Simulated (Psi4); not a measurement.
CH₂F₂, charge -1, doublet, at the geometry of the source list (a state made from the parent by changing its charge; the spin is typed, not shown lowest) (a gas-phase anion, which may not be bound at this level). Base run: B3LYP/6-31G** in Psi4 1.11.

Input for Psi4:
```
memory 2 GB

molecule {
-1 2
  F    -1.06630000   -0.74440000   -0.06750000
  C    -0.00230000    0.07460000    0.00820000
  F     1.10940000   -0.67610000   -0.08880000
  H    -0.00830000    0.57280000    0.98710000
  H    -0.03250000    0.77310000   -0.83900000
}

set basis 6-31g**
set reference uks

energy('b3lyp')
print_variables()
```

Variants of this job, named by their change:

```csv
change,E (Eh),SCF-reference <S^2>,core-seconds (rough)
base,-238.77643,0.753,8
functional = mn15,-238.51048,0.752,20
functional = hf (with energy('scf')),-237.61438,0.757,3
functional = pw6b95,-239.02646,0.752,10
functional = m06-l,-238.73856,0.752,10
functional = pbe0-dh,-238.46825,0.753,9
functional = wb97m-v,-238.65137,0.751,70
functional = scan,-238.70657,0.755,20
functional = wb97x,-238.67127,0.752,9
functional = b97m-v,-238.69888,0.752,50
functional = wb97x-v,-238.64207,0.752,60
functional = bhhlyp,-238.62640,0.753,8
functional = tpss,-238.79230,0.754,20
```

Total energies compare only within one method and basis.

Open shells are given as the SCF converged; they aren't shown to be the lowest states, and a large step between rows can be another state.

A gas-phase anion may not be bound at this level; its values then depend on the basis.
